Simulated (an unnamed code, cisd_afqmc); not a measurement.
System: OF2, charge 0, singlet. OF2 (SMILES FOF).
B3LYP-D3(BJ)/def2-TZVP minimum from the unnamed code:
```xyz
3

F      0.0392     1.1006    -0.2795
O     -0.0196     0.0082     0.5973
F     -0.0218    -1.1078    -0.2514
```
Charge 0, spin multiplicity 1.

Atomisation energy term by term, kcal/mol (programs: unnamed code, cisd_afqmc). Radicals and triplets start from unrestricted determinants; spin-orbit coupling is neglected. Cores are frozen in correlated methods. Rows without X2C or -DK are non-relativistic. AFQMC/CISD: phaseless, guided by CISD from CCSD amplitudes; bars are statistical, one sigma. Outlying blocks are dropped, and bars are widened where a walk drifts. Over all cases where full CI ran beside it in this data, AFQMC minus full CI had a median of +0.1 mEh and passed +0.4 mEh in a tenth of the cases. CBS(X,Y): correlation extrapolated as X^-3, Hartree-Fock from the larger set (Q,5: extrapolated as (X+1)exp(-9√X)). A bracket is a step between two methods taken in the basis named. '+ core + X2C': CCSD(T) terms for core correlation (cc-pwCVTZ) and scalar relativity (cc-pVTZ-DK). The restricted determinant of F2O (FOF, singlet) is unstable towards broken spin symmetry in at least one set run.

```
term                                                basis  kcal/mol
-----------------------  --------------------------------  --------
Hartree-Fock                         CBS(cc-pVQZ,cc-pV5Z)    -40.19
CCSD correlation                     CBS(cc-pVQZ,cc-pV5Z)    119.43
(T)                                  CBS(cc-pVQZ,cc-pV5Z)     13.77
CCSDT(Q) - CCSD(T)                                cc-pVTZ      1.09
core correlation                                cc-pwCVTZ      0.09
scalar relativity                         X2C, cc-pVTZ-DK     -0.10
minus zero-point energy  B3LYP-D3(BJ)/def2-TZVP, harmonic     -3.41
sum: D0                                                        90.7
```

The step beyond CCSD(T) by other levels: AFQMC/CISD in cc-pVDZ 0.82 ± 0.28; CCSDT(Q) in cc-pVDZ 1.66; AFQMC/CISD in cc-pVTZ 0.64 ± 0.26 kcal/mol.
